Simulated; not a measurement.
# A reaction path, image by image

CH₄N₂S, singlet, from CH₄N₂S ([NH][C]([NH2])[SH]) to CH₄N₂S ([NH][C]([NH2])[SH]); PBE0-D4/def2-SVP. Settings:

```yaml
hamiltonian: {xc: pbe0, dispersion: d4}
neb:
  images: 5
  climbing: true
  max_iterations: 40
  initial_path: idpp
```

First end:

H1  (-0.217, -1.871, 0.028)
N2  (-0.067, -1.013, -0.483)
C3  (-0.001, 0.088, 0.330)
S4  (0.030, 1.653, -0.531)
N5  (0.036, -0.015, 1.591)
H6  (-0.610, -0.924, -1.325)
H7  (0.617, 1.207, -1.654)
H8  (0.212, 0.875, 2.044)
(Å)

Second end:

```json
{"atom": "H1", "x (Å)": "-0.0473", "y (Å)": "-1.3376", "z (Å)": "1.5275"}
{"atom": "N2", "x (Å)": "-0.1468", "y (Å)": "-1.0308", "z (Å)": "-0.9018"}
{"atom": "C3", "x (Å)": "-0.0969", "y (Å)": "-0.1008", "z (Å)": "-0.0460"}
{"atom": "S4", "x (Å)": "-0.1008", "y (Å)": "1.6681", "z (Å)": "-0.3390"}
{"atom": "N5", "x (Å)": "-0.1118", "y (Å)": "-0.3585", "z (Å)": "1.2969"}
{"atom": "H6", "x (Å)": "-0.2643", "y (Å)": "-0.6909", "z (Å)": "-1.8480"}
{"atom": "H7", "x (Å)": "0.3750", "y (Å)": "1.5816", "z (Å)": "-1.5887"}
{"atom": "H8", "x (Å)": "0.3929", "y (Å)": "0.2689", "z (Å)": "1.8992"}
```

The ends were relaxed with PBE0-D4 in triple zeta, so they are not quite minima here (largest force components 0.29 and 0.27 eV/Å).

Energies along the converged band: It took 8 iterations. Path lengths are measured after rigid turns and shifts between images are taken out.
```csv
image,path length (Å),energy (kJ/mol)
0,0.00,0.0
1,0.40,18.5
2,0.80,90.9
3 (climbing),1.20,176.8
4,1.59,93.9
5,1.98,20.1
6,2.37,-0.7
```
Energies count from the first end.

The images between the ends:
Image 1:
```xyz
8
angstrom
H -0.2185 -1.7294 0.1990
N -0.0467 -1.0115 -0.5045
C -0.0091 0.1179 0.2695
S 0.0892 1.7250 -0.5072
N -0.0401 -0.0842 1.5254
H -0.5652 -1.0583 -1.3739
H 0.5571 1.3459 -1.7177
H 0.2335 0.6946 2.1094
```

Image 2:
```xyz
8
angstrom
H -0.1780 -1.5344 0.4149
N -0.0502 -1.0183 -0.5248
C -0.0272 0.1316 0.1939
S 0.0596 1.7562 -0.4975
N -0.0925 -0.1527 1.4465
H -0.5107 -1.0967 -1.4325
H 0.5201 1.4218 -1.7222
H 0.2790 0.4925 2.1219
```

Image 3:
```xyz
8
angstrom
H -0.1171 -1.3861 0.7027
N -0.0452 -1.0174 -0.5907
C -0.0424 0.1067 0.1062
S 0.0099 1.7641 -0.4784
N -0.1088 -0.2303 1.3805
H -0.4703 -1.0582 -1.5139
H 0.4746 1.4629 -1.7092
H 0.2993 0.3584 2.1029
```

Image 4:
```xyz
8
angstrom
H -0.0651 -1.3096 1.0128
N -0.0488 -1.0116 -0.6858
C -0.0565 0.0596 0.0290
S -0.0418 1.7641 -0.4593
N -0.1120 -0.2799 1.3353
H -0.4255 -0.9907 -1.6173
H 0.4326 1.4965 -1.6939
H 0.3173 0.2717 2.0793
```

Image 5:
```xyz
8
angstrom
H -0.0391 -1.3136 1.3062
N -0.0892 -1.0274 -0.7838
C -0.0754 -0.0118 -0.0163
S -0.0866 1.7329 -0.4290
N -0.1179 -0.2982 1.3165
H -0.3484 -0.8654 -1.7460
H 0.3988 1.5349 -1.6719
H 0.3578 0.2485 2.0243
```

The band counts as converged below 0.05 eV/Å. The run took about 98 s on 2 CPU threads of an Arm Neoverse V2 (shared host).
